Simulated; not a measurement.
in.yaml

```yaml
crystal:
  periodic: [false, false, false]
  atoms:
    - {symbol: N, position_ang: [0.000000, 0.000000, 0.000000]}
    - {symbol: S, position_ang: [0.000000, 0.000000, 2.698000]}
basis:
  gaussian: {orbitals: 6-31G}
magnetization: {spin_polarized: false, initial_magnetization: 1}
correlation: {method: ccsdtq, electrons: outside_noble_gas}
```

```sh
$ dft run in.yaml --threads 1 --pin off --events-out ev --progress --plain --max-ram 2393MiB
```

The program prints:

```
447 factors; integrals over basis functions are off by at most 5.4e-8 eV
mean field evaluation 1: about -12278.2716 eV, gradient 4.4e1 eV
mean field evaluation 2: about -12278.3038 eV, gradient 4.4e1 eV
mean field evaluation 4: about -12283.8308 eV, gradient 3.4e1 eV
mean field evaluation 8: about -12289.0293 eV, gradient 2.2e0 eV
mean field evaluation 16: about -12289.0834 eV, gradient 5.5e-7 eV
mean field evaluation 32: about -12289.1865 eV, gradient 2.6e-6 eV
mean field evaluation 64: about -12290.1145 eV, gradient 2.2e-3 eV
mean field evaluation 96: about -12289.6027 eV, gradient 6.0e-1 eV
mean field evaluation 128: about -12285.1377 eV, gradient 2.2e1 eV
mean field evaluation 160: about -12289.9860 eV, gradient 1.4e0 eV
...
cycle 290  -5.75354146 eV  change    3.8e-4 eV  update   6.6e-3
cycle 291  -5.75376153 eV  change   -2.2e-4 eV  update   6.5e-3
cycle 292  -5.75388057 eV  change   -1.2e-4 eV  update   6.6e-3
cycle 293  -5.75388132 eV  change   -7.5e-7 eV  update   6.7e-3
cycle 294  -5.75381331 eV  change    6.8e-5 eV  update   6.8e-3
cycle 295  -5.75398622 eV  change   -1.7e-4 eV  update   6.7e-3
cycle 296  -5.75408169 eV  change   -9.5e-5 eV  update   6.8e-3
cycle 297  -5.75411128 eV  change   -3.0e-5 eV  update   6.8e-3
cycle 298  -5.75456470 eV  change   -4.5e-4 eV  update   6.8e-3
cycle 299  -5.75455636 eV  change    8.3e-6 eV  update   6.9e-3
Error: not converged in 300 cycles: update norm 9.617e-4, energy change 3.768e-5 eV, smallest ratio of the change in the update to the step in singles and doubles: 1.1e-2
```

The run gave no result to rely on (not converged).

Ran on 1 thread of AMD EPYC 9R45, shared host: 6.8 min wall, 0.72 GiB peak host memory.
